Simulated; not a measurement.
Corundum V₂O₃: collinear magnetic orders (afm++--, afm+-+-, fm, nm) were started and relaxed (plane waves, PAW, no spin–orbit coupling) with LDA and PBEsol.

Which order lies lowest at each level, and by how much?

Energies above the lowest order that was run (meV/atom):

| level | afm++-- | afm+-+- | fm | nm | lowest |
|---|---|---|---|---|---|
| LDA | 2.9 | 4.2 | 0.0 | 5.7 | fm |
| PBEsol | 8.6 | 11.2 | 0.0 | 29.8 | fm |

A dash marks an order that was not run or did not survive the relaxation; orders outside this list were not searched, and differences under about 1 meV/atom are too close to call.

Note: the relaxation could not lower the start's symmetry, so the cell can be a saddle point above a distorted one.

The program is a quantum-chemistry and plane-wave code.
